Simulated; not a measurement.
`CC(C)(F)C=S` + `O=CO` → `O=COC=S` + `CC(C)F`  (substitution at a C–C bond)

Calculated with an electronic-structure code (gas phase, PBE0-D4/def2-TZVP geometries, no zero-point term in ΔE). CCSD(T)/CBS is the MP2 limit (def2-TZVPP, def2-QZVPP) plus CCSD(T) − MP2 in def2-TZVPP, frozen cores. This one scheme is used for every species. DFT in def2-TZVPP. B3LYP here is the variant with VWN-RPA as its local correlation; programs differ in this. One conformer a species, not always the lowest.

Is it downhill or uphill in electronic energy at CCSD(T)/CBS, and by how much? (An estimate is asked.)

Computed: Uphill: ΔE = +7.6 kcal/mol.

What do these levels give: PBE-D4, r2SCAN-D4, B3LYP-D4, ωB97M-V, B2PLYP, PBE, HF/def2-TZVPP, SCS-MP2/def2-TZVPP, CCSD/def2-TZVPP, CCSD(T)/def2-TZVPP, MP2/CBS(def2), CCSD/CBS(def2)? (Estimate.)

Computed: PBE-D4 4.7, r2SCAN-D4 5.1, B3LYP-D4 4.8, ωB97M-V 6.6, B2PLYP 4.8, PBE 3.6, HF/def2-TZVPP 4.4, SCS-MP2/def2-TZVPP 7.1, CCSD/def2-TZVPP 7.2, CCSD(T)/def2-TZVPP 7.1, MP2/CBS(def2) 8.7, CCSD/CBS(def2) 7.6 kcal/mol.

Largest T1 diagnostic among the species: 0.018.

The D4 term adds +1.8 kcal/mol with B3LYP and +1.0 kcal/mol with PBE0; it sums over pairs of atoms, weighted by their polarisabilities, and B3LYP, whose exchange is more repulsive, gets the larger term. From PBE to PBE0 (25 % exact exchange), in def2-TZVPP and without D4, ΔE moves by +1.3 kcal/mol. In def2-TZVPP, CCSD(T) changes the Hartree–Fock value by +2.8 kcal/mol (the triples alone add −0.0 kcal/mol) and MP2 changes it by +3.9 kcal/mol.

Wall-clock times of runs on species here (5 to 13 atoms): PBE0-D4/def2-TZVPP single point (4 runs), 1.6 to 2.8 s each on 2 threads, plus one NVIDIA H100 GPU for one of the runs; CCSD(T)/def2-QZVPP single point, 8 min on 2 threads. They ran on various AMD EPYC and Arm Neoverse processors (where recorded). Some hosts and some GPUs were shared, and the program was a development build.
